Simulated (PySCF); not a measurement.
The group X on NC-X is varied. All species are isolated molecules in the gas phase. One relaxed conformer stands for each flexible species; it need not be the lowest. Strings in code marks are SMILES.

Level of theory: PBE-D3(BJ)/def2-TZVP // B3LYP-D3(BJ)/def2-TZVP (PySCF). Delta-SCF ions had no search for a lower state. Excitations are Tamm–Dancoff values on a coarser integration grid. The basis has no diffuse functions, so Rydberg states are missing or too high.

| species | S1 excitation (TDA) (eV) | vertical ionisation energy (Delta-SCF) (eV) |
|---|---|---|
| X = methyl (`CC#N`) | 7.92 | 12.14 |
| X = hydroxy (`N#CO`) | 6.34 | 11.83 |
| X = amino | ___ | 10.57 |
| X = acetyl (`CC(=O)C#N`) | 3.75 | ___ |
| X = mercapto (`SC#N`) | 5.15 | 10.63 |
| X = ethynyl | 5.25 | 11.37 |
| X = selanyl (`C(#N)[SeH]`) | ___ | ___ |
| X = siloxy (`N#CO[SiH3]`) | 5.55 | 10.89 |
| X = cyanomethyl (`C(C#N)C#N`) | ___ | 11.98 |
| X = thioformyl (`C(C=S)#N`) | 1.86 | 9.87 |
| X = propynyl (`C(C#CC)#N`) | 5.13 | 10.42 |
| X = AlH2 (`N#[C][AlH2]`) | 4.69 | – |

Question: What belongs in the gaps?

Answer: 
- X = amino, S1 excitation (TDA) (eV): 6.08
- X = acetyl (`CC(=O)C#N`), vertical ionisation energy (Delta-SCF) (eV): 10.83
- X = selanyl (`C(#N)[SeH]`), S1 excitation (TDA) (eV): 4.76
- X = selanyl (`C(#N)[SeH]`), vertical ionisation energy (Delta-SCF) (eV): 10.19
- X = cyanomethyl (`C(C#N)C#N`), S1 excitation (TDA) (eV): 7.28
